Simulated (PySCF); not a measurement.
Which proton of 1H-phosphole is most acidic?

System: 1H-phosphole, `c1cc[pH]c1` (C4H5P). Coordinates in Å; atoms count from 1 in this order:
```
C    -0.3711   -1.0856    0.2178
C     0.9801   -0.6374   -0.0744
C     1.0730    0.6798   -0.3942
P    -0.5774    1.3880   -0.5559
C    -1.3137   -0.1118    0.1226
H    -0.5954   -2.1218    0.4867
H     1.8385   -1.3142   -0.0384
H     1.9975    1.1967   -0.6571
H    -0.6297    2.2736    0.5606
H    -2.3826   -0.2565    0.2889
```

These are calculated values, ωB97X-D3(BJ)/ma-def2-TZVP in PySCF (grid level 2) at geometries from PBE0-D3(BJ)/ma-def2-SVP. The prefix ma- adds one diffuse s and one diffuse p function on all atoms but H. Thermal corrections: PBE0-D3(BJ)/ma-def2-SVP frequencies, unscaled, ideal gas at 298.15 K and 1 bar, quasi-RRHO entropy.

```tsv
site	product	ΔH(acid) / eV	ΔG(acid) / eV	gas share	above best in water / eV
P4 (phosphorus)	c1cc[p-]c1	14.82	14.52	> 99.9 %	0.000
C3 (aromatic carbon)	[c-]1ccc[pH]1	16.99	16.66	< 0.1 %	1.979
C1 (aromatic carbon)	[c-]1cc[pH]c1	17.23	16.88	< 0.1 %	2.199
```

ΔH and ΔG refer to AH → A⁻ + H⁺ in the gas phase. Shares are Boltzmann weights among the listed products; an error of 10 kJ/mol changes a ratio about 56-fold. Sites whose products fell apart, merged with another or lost in a GFN2-xTB screen aren't listed. Values in solvent are IEF-PCM free energies relative to the most favourable product.

Among these, P4 (phosphorus) wins by 2.14 eV in gas-phase free energy over C3.

In water the product from P4 is solvated 2.30 eV more strongly than the parent (electrostatics only).

Measured values (NIST Chemistry WebBook, evaluated or the median of agreeing entries): deprotonation enthalpy (ΔH) 1415 kJ/mol (computed 1430, difference 15); gas-phase acidity (ΔG) 1385 kJ/mol (computed 1401, difference 16). These are compared with the most favourable site that keeps the skeleton.

Run with `OMP_NUM_THREADS=1 python redox_run.py task.json out` on 1 thread of AMD EPYC 9R45 96-Core, a shared host. Structures, frequencies and single points: 5.4 min of wall time.
